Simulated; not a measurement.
LiCl, closed-shell singlet (the spin of the measured ground state), most abundant isotopes (7.0160 and 34.9689 u). Constants from fifth-degree fits in 1/R to seven points on the lowest solution found; no spin–orbit coupling, no relativity up to Kr; ω_e x_e and α_e move by some per cent with the fit.

Correlated levels freeze the cores. CBS(a, b) extrapolates the correlation energy as X⁻³ and adds the Hartree–Fock energy of set b.

Run with an electronic-structure code.

At CCSD(T)/CBS(aug-cc-pV(Q+d)Z, aug-cc-pV(5+d)Z): B₀ = 0.69022 cm⁻¹, fundamental 626 cm⁻¹.

### Question
Taking the state as ¹Σ, work out the ideal-gas entropy and heat capacity at 298.15 K and 1 bar (rigid rotor, harmonic oscillator at the fundamental, no nuclear spin).

### Answer

Translation: S = R(1.5 ln M + 2.5 ln T − 1.1517) with M = 41.985 u gives 155.47 J/(mol K). Rotation: q = kT/(σhcB₀) = 300.2 with σ = 1 and hc/k = 1.43878 cm K, S = R(ln q + 1) = 55.74. Vibration: u = hcν/kT = 3.021, S = R(u/(eᵘ − 1) − ln(1 − e⁻ᵘ)) = 1.70. Sum S° = 212.9 J/(mol K). C_p = 7R/2 + R u² eᵘ/(eᵘ − 1)² = 33.19 J/(mol K).
